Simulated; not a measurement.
System: bcc Fe. Method: r²SCAN (PAW).

A relaxed, unreconstructed slab of the (100) face has 10 atoms, two equal faces of 8.220 Å² each and an energy of -44856.5085 eV. A bulk cell of 2 atoms with the same orientation and in-plane k mesh has -8971.7846 eV. Energies are extrapolated to zero smearing.

Numerical settings: plane-wave cutoff 500 eV, 20×20×1 k mesh (along the axes of the cell as run), Fermi–Dirac smearing 0.1 eV, spin-polarised with parallel moments, scalar-relativistic PAW data made under PBE.

Worked out: γ = (E_slab − N E_bulk per atom)/2A = [-44856.5085 − 10 × (-8971.7846/2)]/(2 × 8.220) = 0.1469 eV/Å². With 16.022 J/m² per eV/Å² this is 2.35 J/m², or 1.21 eV per surface cell and face.
